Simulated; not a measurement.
## C$_{2}$, singlet in 6-31G: errors against full CI

Geometry: a point of a stretch scan, not a stationary point.

```yaml
atoms:
  - { symbol: C, position_ang: [0.0000, 0.0000, 0.0000] }
  - { symbol: C, position_ang: [0.0000, 0.0000, 2.6980] }
```

Basis 6-31G. Only valence electrons are correlated (noble-gas cores frozen), which leaves 8 electrons in 16 orbitals. R marks a restricted (for open shells ROHF) determinant, U an unrestricted one. Active spaces: pair = (2e, 2o) about the gap; valence = (8e, 8o) chosen from the atoms' valence shells.

Full CI is exact within this basis and frozen core; it isn't the basis-set limit. The frozen core follows each run's orbitals, which can shift R against U totals by a few meV.

Unrestricted rows (U) aren't spin-pure: their determinants' ⟨S²⟩ exceeds S(S+1) by up to 2.01, so they mix in states of higher spin. HF rows are the lowest solutions found. Coupled cluster chose its determinant by trial CCSD, here up to 4.93 eV above the lowest Hartree–Fock solution of its kind, and MP2 stands on that determinant too.

```
UHF ⟨S²⟩                            : 2.006
⟨S²⟩ of the determinant under UCCSD : 1.923
T1 diagnostic (RCCSD)               : 0.0471
largest doubles amplitude (RCCSD)   : 0.770
```

```csv
level,E − E(full CI) (kJ/mol),share of correlation (%),wall time
UHF,220.7,80.62,0.45 s
UMP2,99.8,91.23,–
RCCSD*,10.3,99.10,–
UCCSD,16.1,98.59,–
RCCSD(T)*,-149.0,113.08,1.3 s
UCCSD(T),11.2,99.01,4.2 s
BCCD(T)*,-148.3,113.02,1.6 s
RCCSDT*,-40.8,103.59,–
UCCSDT,5.1,99.56,–
RCCSDT(Q)*,101.3,91.11,2.8 s
UCCSDT(Q),4.5,99.61,8.5 s
RCCSDTQ*,13.9,98.78,19 s
```

An asterisk marks runs whose energy the program itself flagged as in doubt.

The correlation energy at full CI, counted from the determinant under the R cluster runs, is -11.803 eV. That run took 20 s on 1 thread of Arm Neoverse V1, shared host over 414,864 determinants.

Run but not shown, since their state, orbitals or frozen core can't be matched to the reference's or they repeat it: RHF, RMP2, CISD, CISDTQ, CASSCF (pair space), NEVPT2 (pair space), MRCISD (pair space), MRCISD+Q (pair space), CASSCF (valence space), NEVPT2 (valence space), MRCISD (valence space), MRCISD+Q (valence space).

Times hold each run's SCF and search for its determinant on a shared host, so for small cases they say little of a method's own cost; they ran on 1 thread of Arm Neoverse V1. Some runs computed forces too.

More than 5 meV below full CI, which no variational method can be: RCCSD(T), BCCD(T), RCCSDT.

The full-CI state has the irrep Ag of D2h, in the program's axes (one component, if the state is degenerate).

Natural occupations of full CI about the gap: 1.949 1.938 1.500 0.619 0.619 0.494 0.419 0.419 0.010 0.008; effectively unpaired electrons, Σ n²(2−n)², 3.48. No single determinant describes this state well, so single-reference rows can miss without a flag.
